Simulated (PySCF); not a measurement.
# Multinuclear NMR of C5H10O

Cartesian coordinates in Å; atom numbers follow the order of the lines, from 1:
```xyz
16

C     2.360   -0.282    0.293
C     1.516    0.392    1.060
O     0.210    0.675    0.874
C    -0.439    0.215   -0.306
C    -1.663    1.103   -0.507
C    -0.839   -1.254   -0.168
H     2.089   -0.735   -0.643
H     3.383   -0.394    0.599
H     1.839    0.828    1.998
H     0.241    0.338   -1.161
H    -2.331    1.008    0.346
H    -1.361    2.143   -0.595
H    -2.193    0.808   -1.409
H    -1.321   -1.597   -1.080
H     0.033   -1.873    0.025
H    -1.532   -1.367    0.663
```

[PySCF 2.14.0 with density-fitted response routines: NMR shieldings at PBE0/pcSseg-1/GIAO; coordinates at the GFN2-xTB level; relativity neglected; isolated molecule; a single conformation; rapidly exchanging positions averaged]

Predict the ¹⁷O NMR data.

Answers


```tsv
atoms	environment	σ (ppm)	δ (ppm)
O3	ether oxygen	170.9	111.0
```

Shieldings were converted by a linear fit to measured shifts: ¹⁷O (scatter 10.7 ppm rms, 12.2 ppm with the 3 outliers that the fit left out vs liquid water, solution or neat liquid). Occasional misses reach two or three times the rms, and more in compound classes unlike the fitted ones.

On a 400 MHz spectrometer ¹⁷O resonates near 54.2 MHz, so 1 ppm is 54.2 Hz.

Time and hardware: the PBE0/pcSseg-1 NMR shielding run behind this (16 atoms in its input) took 13 s of wall time on one thread (processor not recorded).
